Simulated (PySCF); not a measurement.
# MgHCl (SMILES [MgH][Cl]): CISD/STO-3G

Aim: the vertical singlet–triplet gap of MgHCl at CISD/STO-3G, from 2 runs. Input form: a Python script.

The results are computed with PySCF 2.14.0.

7 further runs of the same task are left out: 7 set aside as unsound or not needed.

## 1. The molecule

The species is MgHCl (3 atoms), meant as a singlet with charge 0. SMILES: `[MgH][Cl]`. The shape is that of a PBE0-D4/def2-TZVP optimisation.

Bond lengths: Mg1–Cl2 2.187 Å, Mg1–H3 1.686 Å. Angles: Cl2–Mg1–H3 179.9°.

## 2. The energy at CISD/STO-3G

Input file input.xyz:

```xyz
3

Mg    -0.150000    -0.002000    -0.082600
Cl     1.766500    -0.265500     0.937500
H     -1.627500     0.202700    -0.868200
```

Input file input.py:

```python
from pyscf import gto, ci

molecule = gto.M(
    atom='input.xyz',
    max_memory=1860,
    verbose=4,
    spin=0,
    basis='sto-3g',
)

mf = molecule.RHF()
mf.conv_tol = 1e-10
mf.kernel()
if not mf.converged:
    mf = mf.newton().run(mf.mo_coeff, mf.mo_occ)

cisd = ci.CISD(mf, frozen=6)
cisd.kernel()
e_tot = cisd.e_tot
print('E = %.10f Eh' % e_tot)
```

On the command line:

```sh
$ OMP_NUM_THREADS=1 python input.py
```

Output:

```text
PySCF version 2.14.0

[INPUT] num. atoms = 3
[INPUT] num. electrons = 30
[INPUT] charge = 0
[INPUT] spin (= nelec alpha-beta = 2S) = 0
[INPUT] symmetry False subgroup None
[INPUT] Mole.unit = angstrom
[INPUT] Symbol           X                Y                Z      unit          X                Y                Z       unit  Magmom
[INPUT]  1 Mg    -0.150000000000  -0.002000000000  -0.082600000000 AA   -0.283458918685  -0.003779452249  -0.156091377889 Bohr   0.0
[INPUT]  2 Cl     1.766500000000  -0.265500000000   0.937500000000 AA    3.338201199044  -0.501722286072   1.771618241780 Bohr   0.0
[INPUT]  3 H     -1.627500000000   0.202700000000  -0.868200000000 AA   -3.075529267730   0.383047485449  -1.640660221347 Bohr   0.0

nuclear repulsion = 55.4502018556742
number of shells = 11
number of NR pGTOs = 57
number of NR cGTOs = 19
basis = sto-3g
ecp = {}

******** <class 'pyscf.scf.hf.RHF'> ********
method = RHF
initial guess = minao
damping factor = 0
level_shift factor = 0
DIIS = <class 'pyscf.scf.diis.CDIIS'>
diis_start_cycle = 1
diis_space = 8
diis_damp = 0
SCF conv_tol = 1e-10
SCF conv_tol_grad = None
SCF max_cycles = 50
direct_scf = True
direct_scf_tol = 1e-13
Set gradient conv threshold to 1e-05
Initial guess from minao.
init E= -651.637911741471
  HOMO = -0.369720731787614  LUMO = 0.127186346015627  gap/eV = 13.52153
cycle= 1 E= -652.334935013343  delta_E= -0.697  |g|= 0.212  |ddm|= 1.73
  HOMO = -0.280593295716563  LUMO = 0.319050316451606  gap/eV = 16.31713
cycle= 2 E= -652.35808287922  delta_E= -0.0231  |g|= 0.0386  |ddm|= 0.455
  HOMO = -0.310113759096654  LUMO = 0.341632258773667  gap/eV = 17.73491
cycle= 3 E= -652.358892251999  delta_E= -0.000809  |g|= 0.0081  |ddm|= 0.0809
  HOMO = -0.308699247156703  LUMO = 0.342427422773573  gap/eV = 17.71806
cycle= 4 E= -652.358931135694  delta_E= -3.89e-05  |g|= 0.00101  |ddm|= 0.0201
  HOMO = -0.30863180802502  LUMO = 0.342318330380369  gap/eV = 17.71326
cycle= 5 E= -652.358931865065  delta_E= -7.29e-07  |g|= 8.36e-05  |ddm|= 0.00291
  HOMO = -0.308647009842906  LUMO = 0.342319840705601  gap/eV = 17.71371
cycle= 6 E= -652.358931871165  delta_E= -6.1e-09  |g|= 1.9e-05  |ddm|= 0.000244
  HOMO = -0.308645346536656  LUMO = 0.342319730038255  gap/eV = 17.71366
cycle= 7 E= -652.358931871469  delta_E= -3.04e-10  |g|= 1.46e-06  |ddm|= 6.29e-05
  HOMO = -0.308644688424914  LUMO = 0.342319894281927  gap/eV = 17.71365
cycle= 8 E= -652.35893187147  delta_E= -9.09e-13  |g|= 9.4e-08  |ddm|= 4.8e-06
  HOMO = -0.308644657948244  LUMO = 0.342319890881738  gap/eV = 17.71365
Extra cycle  E= -652.35893187147  delta_E= -4.55e-13  |g|= 1.63e-08  |ddm|= 1.76e-07
converged SCF energy = -652.35893187147

******** <class 'pyscf.ci.cisd.RCISD'> ********
CISD nocc = 9, nmo = 13
frozen orbitals 6
max_cycle = 50
direct = 0
conv_tol = 1e-09
max_cycle = 50
max_space = 12
lindep = 0
nroots = 1
Init t2, MP2 energy = -0.0375510686921109
RCISD converged
E(RCISD) = -652.4041869304159  E_corr = -0.04525505894552228
E = -652.4041869304 Eh
```

It took 0.93 s on 1 thread of Arm Neoverse V1, shared host; peak memory 0.11 GiB.

## 3. The triplet

Input file input.py:

```python
from pyscf import gto, scf, ci

mol = gto.M(
    atom='Mg -0.150000 -0.002000 -0.082600; Cl 1.766500 -0.265500 0.937500; H -1.627500 0.202700 -0.868200',
    basis='sto-3g',
    max_memory=1860,
    spin=2,
    verbose=3,
)

calc0 = scf.UHF(mol)
calc0.conv_tol = 1e-10
calc0.kernel()
if not calc0.converged:
    calc0 = calc0.newton().run(calc0.mo_coeff, calc0.mo_occ)

cisd = ci.CISD(calc0, frozen=6)
cisd.kernel()
e_final = cisd.e_tot
print('E(%s) = %.9f' % ('CISD', e_final))
```

On the command line:

```sh
$ OMP_NUM_THREADS=1 python input.py
```

Output:

```text
WARN: HOMO 0.127186346015627 >= LUMO -0.369720731787614

converged SCF energy = -652.096362066261  <S^2> = 2.000885  2S+1 = 3.0005899
E(UCISD) = -652.1236635112347  E_corr = -0.02730144497338551
E(CISD) = -652.123663511
```

Wall time 0.89 s (1 thread of Arm Neoverse V1, shared host); peak memory 0.099 GiB.

## 4. Outcome

Level: CISD/STO-3G, 6 core orbitals frozen.

```
                                                           quantity          value
                                              singlet: total energy  -652.40419 Eh
                      singlet: dipole moment (Hartree–Fock density)         3.17 D
                       singlet: HOMO energy (Hartree–Fock orbitals)       -8.40 eV
                       singlet: LUMO energy (Hartree–Fock orbitals)        9.31 eV
                     singlet: HOMO–LUMO gap (Hartree–Fock orbitals)       17.71 eV
               singlet: correlation energy (6 core orbitals frozen)      -45.3 mEh
                                              triplet: total energy  -652.12366 Eh
                      triplet: dipole moment (Hartree–Fock density)         7.64 D
triplet: HOMO energy (Hartree–Fock orbitals) (highest over α and β)       -0.76 eV
 triplet: LUMO energy (Hartree–Fock orbitals) (lowest over α and β)        2.67 eV
               triplet: correlation energy (6 core orbitals frozen)      -27.3 mEh
                         triplet: ⟨S²⟩ of the reference determinant          2.001
                   vertical energy of the triplet above the singlet       7.633 eV
```

In words: At this shape the triplet lies 7.63 eV (176 kcal/mol) above the singlet. In a minimal basis such a difference can be off by several eV, whatever the method. Mulliken charges (singlet) of the mean-field density run from -0.63 on Cl2 to +0.99 on Mg1. Mulliken charges (triplet) of the mean-field density run from -0.70 on Cl2 to +0.67 on Mg1; they depend strongly on the basis.
